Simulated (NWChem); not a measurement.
# acetone (C$_{3}$H$_{6}$O); SMILES CC(C)=O

Program: NWChem. Pople sets run with spherical d functions. Each level has its own optimisation; frequencies are unscaled.

```csv
level,r C–C (Å),r C–O (Å),highest harmonic frequency (cm⁻¹),lowest (cm⁻¹),zero-point energy (kcal/mol),dipole (D),relative time
Hartree-Fock/STO-3G,1.543,1.219,3764,117,62.6,1.92,1
Hartree-Fock/3-21G,1.515,1.211,3307,88,56.4,3.14,2
Hartree-Fock/6-31G*,1.513,1.192,3322,48,56.4,3.12,6
B3LYP/6-31G*,1.521,1.216,3167,45,52.8,2.81,40
"LDA (Slater exchange, VWN5)/def2-SVP",1.502,1.212,3107,17,50.5,2.81,20
PBE/def2-SVP,1.522,1.220,3108,19,50.7,2.71,50
BLYP/def2-SVP,1.532,1.222,3076,34,50.5,2.65,40
```

Times are rough ratios from one shared machine.
